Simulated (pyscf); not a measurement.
A first-order saddle from PySCF, ωB97X-D3(BJ)/def2-SVP:

```
Si
H 1 1.4856
H 1 1.6099 2 108.87
H 3 1.0105 1 75.24 2 -71.76
Si 3 2.3130 4 143.26 1 26.31
H 5 1.5174 3 66.82 4 -172.51
Si 1 2.3182 2 137.81 4 -97.87
H 7 1.4886 1 118.23 2 43.86
H 7 1.4917 8 110.81 1 120.48
Si 7 2.3380 8 125.66 9 139.40
H 10 1.4909 7 115.20 8 -87.21
H 10 1.5013 11 108.43 7 -117.10
```

Surface: singlet, charge 0. Lowest wavenumbers (cm⁻¹): 971i, 125, 212, 321, 375.

Question: Which two sides does it connect, and which bonds change?

Answer: `[SiH]1=[SiH][SiH2][SiH2]1` + `[H][H]` ⇌ `[SiH][SiH2][SiH2][SiH3]` [singlet], a concerted two-bond exchange read from left to right: Si–Si, H–H broken and H–Si, H–Si formed. At ωB97M-D3(BJ)/def2-TZVP it lies +24.5 kcal/mol from the left side and +38.1 kcal/mol from the right (each side as separated species at their lowest minima found). On the product side the descent ends in a point that may be a rotor saddle (no frequency run), 2.1 kcal/mol over the lowest minimum found and 33.3 kcal/mol under the saddle at ωB97X-D3(BJ)/def2-TZVP. What is counted as broken (Si–Si) persists as a longer contact where the descent ends on the product side; the product is a single molecule. At ωB97X-D3(BJ)/def2-TZVP the barrier from the separated left side is 28.6 kcal/mol. :HSi–SiH₂–SiH₂–SiH₃ [singlet] is closed by a dative Si–Si, H–Si contact. :HSi–SiH₂–SiH₂–SiH₃ [singlet] lies 30.1 kcal/mol over its isomer cyclic H₈Si₄ (SMILES [SiH2]1[SiH2][SiH2][SiH2]1) (electronic energy, ωB97M-D3(BJ)/def2-TZVP). This is the saddle that the search found; another between the same sides may lie lower.
